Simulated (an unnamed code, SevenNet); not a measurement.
Elastic constant C12 (GPa) of 22 halides, computed with the machine-learned potential SevenNet-0 (trained on PBE and PBE+U data) and with PBE (plane waves, PAW; the unnamed code). The set holds measured phases with no doubt noted on the run or the magnetic state but for the caveats below. 4 more of the class have both values but aren't in it, for one of these reasons: built or high-temperature cells, doubts on the run or the magnetic state, unlike cells, values of zero, layered or molecular crystals. Solids without a value at one level (not run, failed, or a magnetic order lost), or held back for tests, aren't counted.

All rows, in order of the shift (worked out from unrounded values):

| solid | SevenNet-0 | PBE | shift (%) |
|---|---|---|---|
| rock-salt LiCl | 29.7 | 21.9 | -26 |
| rock-salt AgBr | 42.2 | 31.8 | -25 |
| zinc-blende CuCl | 56.6 | 44.6 | -21 |
| rock-salt NaI | 9.87 | 7.94 | -19.6 |
| rock-salt NaF | 26.7 | 22.1 | -17.2 |
| CsCl-type TlCl | 15.9 | 13.2 | -16.7 |
| fluorite SrCl2 | 20.0 | 17.1 | -14.6 |
| rock-salt NaCl | 13.9 | 11.9 | -14.4 |
| zinc-blende CuI | 38.7 | 33.1 | -14.4 |
| rock-salt KI | 4.14 | 3.85 | -7.0 |
| cubic perovskite KMgF3 | 41.0 | 38.7 | -5.6 |
| rock-salt AgCl | 38.5 | 36.7 | -4.8 |
| CsCl-type TlBr | 12.0 | 11.7 | -2.7 |
| fluorite CdF2 | 58.9 | 58.3 | -1.1 |
| rock-salt KF | 13.6 | 14.1 | +3.4 |
| rock-salt RbCl | 5.26 | 5.44 | +3.4 |
| cubic perovskite KZnF3 | 45.1 | 47.1 | +4.4 |
| zinc-blende AgI (metastable phase) | 21.4 | 23.8 | +11.0 |
| rock-salt LiBr | 14.0 | 17.6 | +26 |
| rock-salt LiF | 36.7 | 46.5 | +27 |
| rock-salt KCl | 4.06 | 6.33 | +56 |
| rock-salt KBr | 0.17 | 5.06 | +2922 |

The shift from SevenNet-0 to PBE has a median of -5.2 %, and eight in ten lie between -21 % and +27 %; PBE is the larger in 8 of 22. Each level is at its own cell, so the shift holds the change of volume too.

The unnamed code's runs of these crystals have no spin polarisation.

Spin–orbit coupling is left out, also for the solids with elements from indium on (rock-salt KI, zinc-blende CuI, zinc-blende AgI, CsCl-type TlBr, rock-salt NaI, CsCl-type TlCl); its size isn't shown.

Each level is taken at its own relaxed cell. The unnamed code's density-functional and Hartree–Fock values are scalar-relativistic unless marked +SOC, with PAW data made under PBE.
